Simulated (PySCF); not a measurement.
CH$_{2}$F$_{2}$, triplet, at the geometry of the source list (a higher spin typed on purpose: for a closed-shell molecule this is an excited state) (in this run its highest filled SCF level lies above zero, so its values depend strongly on the basis, on diffuse functions most of all). Base run: BLYP/3-21G (PySCF).

PySCF was given this input:
```python
from pyscf import gto, scf, dft

mol = gto.Mole()
mol.atom = '''
    F    -1.066300   -0.744400   -0.067500
    C    -0.002300    0.074600    0.008200
    F     1.109400   -0.676100   -0.088800
    H    -0.008300    0.572800    0.987100
    H    -0.032500    0.773100   -0.839000
'''
mol.basis = '3-21g'
mol.charge = 0
mol.spin = 2
mol.verbose = 4
mol.build()

mf = dft.UKS(mol)
mf.xc = 'blyp'
mf.kernel()
```

Variants of this job, named by their change:

```json
[
 {"change": "base", "E (Eh)": "-237.26416", "HOMO (eV)": "1.79", "dipole (D)": "0.40", "<S^2>": "2.001", "core-seconds (rough)": "3"},
 {"change": "functional = hf", "E (Eh)": "-236.17696", "HOMO (eV)": "-2.47", "dipole (D)": "0.33", "<S^2>": "2.008", "core-seconds (rough)": "0.4"},
 {"change": "functional = pbe0; dispersion = d4", "E (Eh)": "-237.05425", "HOMO (eV)": "0.45", "dipole (D)": "0.18", "<S^2>": "2.003", "core-seconds (rough)": "4"},
 {"change": "functional = camb3lyp", "E (Eh)": "-237.19807", "HOMO (eV)": "0.23", "dipole (D)": "1.08", "<S^2>": "2.003", "core-seconds (rough)": "5"},
 {"change": "functional = b3lyp", "E (Eh)": "-237.29024", "HOMO (eV)": "0.73", "dipole (D)": "0.23", "<S^2>": "2.002", "core-seconds (rough)": "3"},
 {"change": "functional = b97-1", "E (Eh)": "-237.21719", "HOMO (eV)": "0.81", "dipole (D)": "0.19", "<S^2>": "2.002", "core-seconds (rough)": "4"},
 {"change": "functional = m06", "E (Eh)": "-237.22627", "HOMO (eV)": "0.76", "dipole (D)": "0.11", "<S^2>": "2.002", "core-seconds (rough)": "4"},
 {"change": "functional = bhandhlyp", "E (Eh)": "-237.17129", "HOMO (eV)": "-0.49", "dipole (D)": "0.03", "<S^2>": "2.004", "core-seconds (rough)": "3"},
 {"change": "functional = r2scan", "E (Eh)": "-237.17463", "HOMO (eV)": "2.63", "dipole (D)": "0.96", "<S^2>": "2.002", "core-seconds (rough)": "7"},
 {"change": "functional = pbe0", "E (Eh)": "-237.05316", "HOMO (eV)": "0.45", "dipole (D)": "0.18", "<S^2>": "2.003", "core-seconds (rough)": "4"},
 {"change": "functional = x3lyp", "E (Eh)": "-237.21128", "HOMO (eV)": "0.71", "dipole (D)": "0.22", "<S^2>": "2.002", "core-seconds (rough)": "4"},
 {"change": "functional = wb97x_v", "E (Eh)": "-237.17910", "HOMO (eV)": "-0.73", "dipole (D)": "1.10", "<S^2>": "2.003", "core-seconds (rough)": "80"},
 {"change": "functional = lda,vwn", "E (Eh)": "-235.68507", "HOMO (eV)": "1.63", "dipole (D)": "0.07", "<S^2>": "2.001", "core-seconds (rough)": "3"}
]
```

Totals shift with the method and basis; they matter in differences.

Open shells are given as the SCF converged; they aren't shown to be the lowest states, and a large step between rows can be another state.
